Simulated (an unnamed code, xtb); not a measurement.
Stretching the Si1–H2 bond in SiH2 (SMILES [SiH2]) (multiplicity 1 held, fragments rigid). Energies count from the point at 1.523 Å.
Geometry at that point (charge 0, multiplicity 1):
```xyz
3

Si     0.014    -0.001     0.132
H     -0.112    -1.085    -0.930
H     -0.086     1.097    -0.919
```

R- and RO- levels are restricted; in cc, def2 and unpolarised 6-31G sets they are followed outwards from rest. U- levels take the lowest unrestricted solution at each point, which mixes spins at long bonds. Active spaces are followed from a long bond inwards. Full CI gives the lowest state of the spin. Levels need not reach the same state.

Cores are frozen in the correlated methods.

Run with the unnamed code (Gaussian basis) for Hartree–Fock, density functionals and correlated methods; xtb for the GFN methods.  The GFN methods have no spin term and hold the electronic entropy of 300 K.

| level | energy at R = 4.874 Å (kcal/mol) |
|---|---|
| GFN2-xTB | 81.38 |
| U-HF/cc-pV(D+d)Z | 59.53 |
| R-MP2/cc-pV(D+d)Z | [?] |
| U-CCSD/cc-pV(D+d)Z | 74.38 |
| R-CCSD(T)/cc-pV(D+d)Z | 63.96 |
| U-CCSD(T)/cc-pV(D+d)Z | 74.78 |
| R-CCSDT/cc-pV(D+d)Z | 75.09 |
| FIC-MRCISD+Q on CASSCF(2,2)/cc-pV(D+d)Z | 74.76 |
| FCI/cc-pV(D+d)Z | 74.95 |

R-CCSD(T) falls well below full CI here (63.96 against 74.95 kcal/mol) because perturbative triples on a closed-shell reference break down as the bond breaks; this is a failure of the method, not the bond's true energy.

Question: Complete the blanks.

Answer: 
- R-MP2/cc-pV(D+d)Z, energy at R = 4.874 Å (kcal/mol): 106.26

Doubts at one or more of the structures used: a spin-contaminated determinant (U-HF/cc-pV(D+d)Z, U-CCSD/cc-pV(D+d)Z, U-CCSD(T)/cc-pV(D+d)Z); a restricted determinant that unrestricted orbitals would lower (R-MP2/cc-pV(D+d)Z, R-CCSD(T)/cc-pV(D+d)Z, R-CCSDT/cc-pV(D+d)Z); T1 above 0.05 (U-CCSD/cc-pV(D+d)Z, R-CCSD(T)/cc-pV(D+d)Z, U-CCSD(T)/cc-pV(D+d)Z, R-CCSDT/cc-pV(D+d)Z); other coupled-cluster roots lie near (R-CCSD(T)/cc-pV(D+d)Z, R-CCSDT/cc-pV(D+d)Z).

The unnamed code is a first-principles code.
